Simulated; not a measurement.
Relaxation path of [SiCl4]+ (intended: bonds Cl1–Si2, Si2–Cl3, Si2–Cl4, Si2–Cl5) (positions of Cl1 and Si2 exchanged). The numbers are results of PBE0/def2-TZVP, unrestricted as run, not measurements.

```xyz
5

Cl     0.0000     0.0000     0.0000
Si    -1.1810    -1.2045    -1.1020
Cl    -0.7870     1.8543     0.0446
Cl     0.1288    -0.7203     1.8774
Cl     1.8392     0.0705    -0.8200
```
Charge +1, spin multiplicity 2.

Energy above the end point at the optimiser's evaluations (trial steps that it rejected included):

```csv
evaluation,kcal/mol
1,246.73
3,189.93
5,172.12
6,168.37
8,165.10
10,161.02
12,152.40
14,128.49
16,104.89
17,104.18
19,104.18
21,103.38
23,101.72
25,96.87
27,62.07
28,24.89
30,1.27
32,0.31
34,0.20
36,0.10
38,0.11
39,0.08
41,0.04
43,0.01
45,0.07
47,0.01
49,0.00
50,0.00
52,0.00
54,0.00
```

Distances along the way (Å):

```csv
evaluation,Cl1–Cl4,Si2–Cl4
1,2.01,3.29
11,3.25,4.62
22,3.27,5.19
32,3.51,5.13
43,3.46,5.40
54,3.46,5.41
```

Outcome: it ends as a complex of Cl3Si + Cl (closest contact Cl1···Cl4 3.5 Å, total charge +1); very flat minimum (lowest mode 14 cm⁻¹; its symmetry is not resolved) (C2v). Which piece holds the charge and spin is not read from the run. Distances between the pieces and their soft modes are only loosely converged. Another start of this set ends 28.7 kcal/mol lower at this level (the intended structure, bonds Cl1–Si2, Si2–Cl3, Si2–Cl4, Si2–Cl5; C2v). <S²> = 0.75.
